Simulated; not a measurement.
# CH4BO: composite energy at a relaxed geometry, by script

Aim: a composite energy at a relaxed geometry, for CH4BO, run from a script. SMILES: C[B]O.

Program: an electronic-structure code through its Python package. The levels of theory stand in the script. These are calculated values, not measurements.

## Step 1: The system

Bond lengths: C1–B2 1.527 Å, B2–O3 1.437 Å, C1–H4 1.049 Å, C1–H5 1.163 Å, C1–H6 1.148 Å, O3–H7 0.986 Å. Angles: C1–B2–O3 118.4°, B2–C1–H4 111.1°, B2–C1–H5 110.4°, B2–C1–H6 111.6°, H4–C1–H5 108.0°, H4–C1–H6 110.9°, H5–C1–H6 104.5°, B2–O3–H7 107.0°.

The script holds or builds the structure itself.

## Step 2: Script

composite_ch4bo.py

```python
"""Relax CH4BO cheaply, then refine its energy."""

import dft as az
import numpy as np


def main() -> None:
    geometry_ang = [
        ("C", (-0.6232, 0.3848, -0.3111)),
        ("B", (0.8829, 0.1522, -0.2173)),
        ("O", (1.3933, -0.5799, 0.9094)),
        ("H", (-1.1437, -0.5249, -0.3531)),
        ("H", (-0.8811, 0.9917, -1.269)),
        ("H", (-1.0057, 1.0354, 0.5542)),
        ("H", (1.4388, -1.5273, 0.6411)),
    ]
    mol = az.Crystal.molecule()
    for symbol, xyz in geometry_ang:
        mol = mol.atom(symbol, xyz)

    model = (
        mol.calculation()
        .basis(gaussian="def2-SVP")
        .functional("pbe0", dispersion="d3bj")
        .spin("collinear", total=1)
    )
    symbols = [site.symbol for site in mol.cartesian_sites]
    start = np.array([site.position_ang for site in mol.cartesian_sites], dtype=float)
    summary = model.relax(force_tolerance=0.01).run(threads=1).report
    end = np.array(summary["positions_ang"])
    print("final positions (A) and the move of each atom")
    for symbol, xyz, old in zip(symbols, end, start):
        print(f"{symbol:2s} {xyz[0]:10.5f} {xyz[1]:10.5f} {xyz[2]:10.5f}   {np.linalg.norm(xyz - old):7.4f}")

    minimum = az.Crystal.molecule()
    for symbol, place in zip(symbols, end):
        minimum = minimum.atom(symbol, place.tolist())
    at_minimum = minimum.calculation().spin("collinear", total=1)
    # MP2 extrapolated to the basis limit, plus the small-basis difference CCSD(T) - MP2
    level = lambda method, basis: at_minimum.basis(gaussian=basis).correlation(method).run(threads=1).report
    small, large, cluster = level("mp2", "cc-pVDZ"), level("mp2", "cc-pVTZ"), level("ccsd_t", "cc-pVDZ")
    corr = lambda each: (each["free_energy_ev"] - each["reference_energy_ev"]) / 27.211386246
    mp2_limit = (27 * corr(large) - 8 * corr(small)) / 19
    pieces = {"HF / cc-pVTZ": large["reference_energy_ev"] / 27.211386246, "MP2 correlation, DZ-TZ limit": mp2_limit, "CCSD(T) - MP2 / cc-pVDZ": corr(cluster) - corr(small)}
    for name, value in pieces.items():
        print(f"{name:32s} {value:14.6f} Ha")
    print(f"{'sum':32s} {sum(pieces.values()):14.6f} Ha")
    print("T1 diagnostic", round(cluster["correlation"]["coupled_cluster"]["t1_diagnostic"], 4))


if __name__ == "__main__":
    main()
```

## Step 3: The calls as engine input

The engine receives this input (first run):

```yaml
crystal:
  periodic: [false, false, false]
  atoms:
    - { symbol: C, position_ang: [-0.6232, 0.3848, -0.3111] }
    - { symbol: B, position_ang: [0.8829, 0.1522, -0.2173] }
    - { symbol: O, position_ang: [1.3933, -0.5799, 0.9094] }
    - { symbol: H, position_ang: [-1.1437, -0.5249, -0.3531] }
    - { symbol: H, position_ang: [-0.8811, 0.9917, -1.269] }
    - { symbol: H, position_ang: [-1.0057, 1.0354, 0.5542] }
    - { symbol: H, position_ang: [1.4388, -1.5273, 0.6411] }
basis:
  gaussian:
    orbitals: def2-SVP
hamiltonian:
  xc: pbe0
  dispersion: d3bj
magnetization:
  spin_polarized: true
  initial_magnetization: 1.0
relax:
  f_tol: 0.01
```

## Step 4: The run

Started as:

```bash
python composite_ch4bo.py
```

Output:

```text
final positions (A) and the move of each atom
C    -0.72596    0.38817   -0.32799    0.1042
B     0.54700   -0.50881   -0.22565    0.7415
O     1.32328   -0.58065    0.86579    0.0825
H    -1.61010   -0.23581   -0.53721    0.5788
H    -0.63463    1.08305   -1.17836    0.2780
H    -0.90670    0.96846    0.59314    0.1257
H     2.06842   -1.18242    0.76449    0.7284
HF / cc-pVTZ                        -139.796382 Ha
MP2 correlation, DZ-TZ limit          -0.537591 Ha
CCSD(T) - MP2 / cc-pVDZ               -0.041070 Ha
sum                                 -140.375044 Ha
T1 diagnostic 0.0148
```

It took 55 s on 1 thread of Arm Neoverse V1, shared host; peak memory 0.35 GiB.

## Step 5: Path of the relaxation of run 0

Step by step:

| step | E - E(step 1) (eV) | largest force component (eV/Å) |
| --- | --- | --- |
| 1 | 0.0000 | 4.2630 |
| 2 | -0.3470 | 1.6481 |
| 3 | -0.5517 | 2.5319 |
| 4 | -0.8166 | 1.0833 |
| 5 | -0.8789 | 0.6923 |
| 6 | -0.8896 | 0.3582 |
| 7 | -0.9069 | 0.2092 |
| 8 | -0.9116 | 0.0474 |
| 9 | -0.9122 | 0.0119 |
| 10 | -0.9121 | 0.0524 |
| 11 | -0.9124 | 0.0065 |
| 12 | -0.9122 | 0.1455 |
| 13 | -0.9125 | 0.0199 |
| 14 | -0.9123 | 0.0685 |
| 15 | -0.9126 | 0.0168 |
| 16 | -0.9126 | 0.0237 |
| 17 | -0.9126 | 0.0148 |
| 18 | -0.9126 | 0.0006 |

Step 1 is the start. Steps 10, 12, 14 were tried and not accepted.

Before: Bond lengths: C1–B2 1.527 Å, B2–O3 1.437 Å, C1–H4 1.049 Å, C1–H5 1.163 Å, C1–H6 1.148 Å, O3–H7 0.986 Å. Angles: C1–B2–O3 118.4°, B2–C1–H4 111.1°, B2–C1–H5 110.4°, B2–C1–H6 111.6°, H4–C1–H5 108.0°, H4–C1–H6 110.9°, H5–C1–H6 104.5°, B2–O3–H7 107.0°.

After: Bond lengths: C1–B2 1.561 Å, B2–O3 1.341 Å, C1–H4 1.102 Å, C1–H5 1.102 Å, C1–H6 1.104 Å, O3–H7 0.963 Å. Angles: C1–B2–O3 123.8°, B2–C1–H4 110.0°, B2–C1–H5 110.2°, B2–C1–H6 112.4°, H4–C1–H5 106.1°, H4–C1–H6 109.0°, H5–C1–H6 109.0°, B2–O3–H7 113.3°.

Run 0 is this relaxation; the runs after it count from 1.

## Step 6: The engine's runs

One row for each of the 3 runs:

```csv
run,basis,method,energy (eV),<S²>,iterations in all,CPU time (s)
1,cc-pVDZ,mp2,-3813.5934,0.75,16,0.44
2,cc-pVTZ,mp2,-3817.5403,0.75,12,2.2
3,cc-pVDZ,ccsd_t,-3814.7110,0.75,67,6.3
```

## Step 7: What came out

| quantity | value |
| --- | --- |
| T1 diagnostic | 0.0148 |
| composite energy | -140.375044 Ha |
| runs compared | 3 |

What this shows: In CPU time, run 3 cost about 14 times as much as run 1. A T1 diagnostic under about 0.02 supports a single-reference treatment, as here. Run 0: The relaxation took 14 moves; the largest shift is 0.742 Å, of atom 2 (B). The sum leaves out core correlation, relativity, the Hartree-Fock basis error and zero-point energy; a DZ-TZ extrapolation is rough. Inner cores stay frozen, so this is valence correlation. An extrapolation from small basis sets is rough.
